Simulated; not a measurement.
Species: sum formula SiN2H3F2 (charge 0, doublet). It need not be the lowest isomer of its formula. 
Geometry from a B3LYP-D3(BJ)/def2-TZVP optimisation:
SMILES: [NH][Si](N)(F)F
```xyz
8

Si    -0.0273     0.0048    -0.0060
F      0.4630    -0.4276    -1.4603
F     -0.7319    -1.2916     0.5912
N     -1.2064     1.2584     0.0826
N      1.3337     0.5275     0.8346
H     -1.6403     1.5769    -0.7831
H      1.2774     1.0411     1.6975
H      2.2735     0.2858     0.5704
```
Charge 0, spin multiplicity 2.


Quantity: enthalpy of formation at 298 K (from the atomisation energy, B3LYP-D3(BJ)/def2-TZVP harmonic zero-point and thermal terms from the program, and the atoms' enthalpies of formation in the G2/97 table, which holds older values for B and Si; no spin-orbit terms, and no core term in the frozen-core levels), in kcal/mol. Valence correlation only, unless marked. UHF or UKS for open shells. No spin-orbit coupling. Non-relativistic. The coupled-cluster limit lacks core correlation, which all-electron functionals hold. CBS marks a two-point X^-3 extrapolation of the correlation energy; Hartree-Fock from the larger set. The bracket is a focal-point correction in the basis named.

```json
[
 {"level": "BHLYP-D3(BJ)/def2-TZVPD", "program": "unnamed code + dftd3", "enthalpy of formation at 298 K (kcal/mol)": "-150.5"},
 {"level": "r2SCANh/def2-TZVPD", "program": "unnamed code", "enthalpy of formation at 298 K (kcal/mol)": "-168.8"},
 {"level": "B2GP-PLYP-D3(BJ)/def2-TZVPD", "program": "unnamed code + dftd3", "enthalpy of formation at 298 K (kcal/mol)": "-169.4"},
 {"level": "B2GP-PLYP/def2-TZVPD", "program": "unnamed code", "enthalpy of formation at 298 K (kcal/mol)": "-167.1"}
]
```

Problem. Predict the RI-MP2/CBS(cc-pV(T+d)Z,cc-pV(Q+d)Z)+[CCSD(T)-MP2]/cc-pV(T+d)Z result.

Solution. -180.5 kcal/mol
